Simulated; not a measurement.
Job for the program: R-PBE0/def2-TZVPPD on SiH4 (SMILES [SiH4]). Files ending in .json are basis or fitting sets from the Basis Set Exchange.

Input:
```yaml
crystal:
  periodic: [false, false, false]
  atoms:
    - {symbol: Si, position_ang: [0.03021972, -0.04359007, -0.28747626]}
    - {symbol: H, position_ang: [-0.70531116, 1.12782493, 0.23898639]}
    - {symbol: H, position_ang: [-0.11048240, -0.07116418, -1.76353628]}
    - {symbol: H, position_ang: [-0.54497672, -1.28611747, 0.27249975]}
    - {symbol: H, position_ang: [1.46224075, 0.05875849, 0.06319781]}
basis:
  gaussian:
    orbitals: def2-TZVPPD.json
hamiltonian:
  xc: {name: PBE0}
scf: {lower_state_search: off}
```

Q: What total energy does the run end on?

A: -291.7566 hartree.
